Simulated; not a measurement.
**PBE0/6-31G(d) (spherical functions) run of C6H12 (SMILES C=CCC(C)C)**

What is the vertical ionisation energy of C6H12 at PBE0/6-31G* (spherical functions)? 

The calculation is run with an electronic-structure code.

23 further runs of the same task are left out: 23 set aside as unsound or not needed. Runs told in other sessions of the task aren't counted.

### 1 The molecule

C6H12 has 18 atoms, charge 0, and is taken as a singlet. As SMILES, `C=CCC(C)C`. The shape is that of a PBE0-D4/def2-TZVP optimisation. This is one conformer, not always the lowest.

Some bond lengths: C1–C2 1.326 Å, C2–C3 1.492 Å, C3–C4 1.537 Å, C4–C5 1.522 Å, C4–C6 1.521 Å, C1–H7 1.086 Å, C1–H8 1.084 Å, C2–H9 1.088 Å, C3–H10 1.097 Å, C3–H11 1.095 Å, C4–H12 1.097 Å, C5–H13 1.093 Å, C5–H14 1.094 Å, C5–H15 1.093 Å, C6–H16 1.093 Å, C6–H17 1.093 Å. Some angles: C1–C2–C3 124.9°, C2–C3–C4 114.6°, C3–C4–C5 112.2°, C3–C4–C6 111.5°, C5–C4–C6 111.1°, C1–C2–H9 118.5°, C3–C2–H9 116.6°, C2–C1–H7 121.3°, C2–C1–H8 121.7°, C2–C3–H10 108.9°.

### 2 The energy at PBE0/6-31G(d) (spherical functions)

Contents of run.yaml:

```yaml
crystal:
  periodic: [false, false, false]
  atoms:
    - symbol: C
      position_ang: [-0.598400, 0.083620, 2.505530]
    - symbol: C
      position_ang: [0.304460, -0.007190, 1.538850]
    - symbol: C
      position_ang: [0.262040, -0.993910, 0.419860]
    - symbol: C
      position_ang: [0.104050, -0.372110, -0.976910]
    - symbol: C
      position_ang: [1.264560, 0.546320, -1.333350]
    - symbol: C
      position_ang: [-1.228550, 0.346760, -1.120500]
    - symbol: H
      position_ang: [-1.455280, -0.582660, 2.542650]
    - symbol: H
      position_ang: [-0.514230, 0.820320, 3.296260]
    - symbol: H
      position_ang: [1.147120, 0.681370, 1.548820]
    - symbol: H
      position_ang: [1.189020, -1.581000, 0.429080]
    - symbol: H
      position_ang: [-0.559950, -1.696410, 0.592100]
    - symbol: H
      position_ang: [0.114000, -1.209600, -1.685410]
    - symbol: H
      position_ang: [1.275490, 1.437960, -0.700570]
    - symbol: H
      position_ang: [2.226990, 0.040120, -1.217930]
    - symbol: H
      position_ang: [1.186800, 0.884930, -2.369440]
    - symbol: H
      position_ang: [-1.295770, 1.188000, -0.425420]
    - symbol: H
      position_ang: [-2.066780, -0.322850, -0.909900]
    - symbol: H
      position_ang: [-1.355550, 0.736340, -2.133740]
basis:
  gaussian:
    orbitals: 6-31G_st_-spherical.json
hamiltonian:
  xc: pbe0
accuracy: high
output:
  orbitals: {seedname: orbitals}
```

The basis set 6-31G* is read from a file made from the Basis Set Exchange's data (not shown).

Command:

```console
$ dft run run.yaml --threads 1 --pin off --max-ram 3480MiB --events-out events.jsonl --progress --plain --runs-dir runs
```

The log of the run:

```text
Warning: RAYON_NUM_THREADS=1 ignored (pool sized by the plan → 1); use --threads N
Functional definition: PBE0
  name "PBE0"
  parameter a = 0.25
  parameter kappa = 0.804
  parameter beta = 0.06672455060314922
  exchange = (1 - a)*pbe_x(kappa = kappa, mu = beta*pi^2/3) + a*exact_x
  correlation = pbe_c(beta = beta)
2832 factors; integrals over basis functions are off by at most 3.2e-9 eV
mean field evaluation 1: about -6400.7998 eV, gradient 5.7e1 eV
mean field evaluation 2: about -6399.7549 eV, gradient 6.0e1 eV
mean field evaluation 4: about -6408.9576 eV, gradient 3.0e0 eV
mean field evaluation 8: about -6409.4305 eV, gradient 2.8e-1 eV
mean field evaluation 16: about -6409.4307 eV, gradient 4.2e-5 eV
mean field -6409.43069084 eV, -235.5422334201 hartree, gradient 4.5e-8 eV, S^2 0.000000; 0 other end points of the search recorded, 0 dependent functions left out
reference -6409.43069292 eV, -235.5422334967 hartree; 24, 24 occupied and 84, 84 virtual orbitals, 2832 factors
Total energy: -6409.43069292 eV, -235.5422334967 hartree
```

Run time: 15 s. Hardware: 1 thread of Arm Neoverse V2, shared host; peak memory 0.47 GiB.

### 3 The doublet cation at the same level

run.yaml: that of step 2 with these lines changed.

```diff
@@ -42,2 +42,6 @@
     orbitals: 6-31G_st_-spherical.json
+total_charge: 1
+magnetization:
+  spin_polarized: true
+  initial_magnetization: 1
 hamiltonian:
@@ -45,3 +49,2 @@
 accuracy: high
-output:
-  orbitals: {seedname: orbitals}
+output: {orbitals: {seedname: orbitals}}
```

The basis set 6-31G* is read from a file made from the Basis Set Exchange's data (not shown).

Command:

```console
$ dft run run.yaml --threads 1 --pin off --max-ram 3480MiB --events-out events.jsonl --progress --plain --runs-dir runs
```

The log of the run, cut to the lines that bear on the results:

```text
Warning: RAYON_NUM_THREADS=1 ignored (pool sized by the plan → 1); use --threads N
[... 7 set-up lines as earlier in the session ...]
2832 factors; integrals over basis functions are off by at most 3.2e-9 eV
mean field evaluation 1: about -6387.4625 eV, gradient 4.9e1 eV
mean field evaluation 2: about -6371.8544 eV, gradient 6.9e1 eV
mean field evaluation 4: about -6399.5788 eV, gradient 3.9e0 eV
mean field evaluation 8: about -6400.1637 eV, gradient 1.2e0 eV
mean field evaluation 16: about -6400.1748 eV, gradient 3.7e-3 eV
mean field evaluation 32: about -6400.1748 eV, gradient 2.0e-6 eV
mean field -6400.17484338 eV, -235.2020873000 hartree, gradient 3.3e-8 eV, S^2 0.753397; 4 other end points of the search recorded, 0 dependent functions left out
reference -6400.17484552 eV, -235.2020873787 hartree; 24, 23 occupied and 84, 85 virtual orbitals, 2832 factors
Total energy: -6400.17484552 eV, -235.2020873787 hartree
```

Run time: 38 s. Hardware: 1 thread of Arm Neoverse V2, shared host; peak memory 0.66 GiB.

### 4 Results

At PBE0/6-31G* (spherical functions):

```
                                          quantity          value
                       singlet C6H12: total energy  -235.54223 Eh
                        singlet C6H12: HOMO energy       -7.07 eV
                        singlet C6H12: LUMO energy        0.88 eV
                      singlet C6H12: HOMO–LUMO gap        7.95 eV
                      doublet cation: total energy  -235.20209 Eh
doublet cation: HOMO energy (highest over α and β)      -13.70 eV
 doublet cation: LUMO energy (lowest over α and β)      -11.35 eV
                              doublet cation: ⟨S²⟩          0.753
vertical ionisation energy (to the doublet cation)       9.256 eV
```

**Reading.** Removing an electron at fixed nuclei costs 9.26 eV (213 kcal/mol). The negative HOMO energy of the first species, 7.07 eV, lies 2.18 eV below that difference.
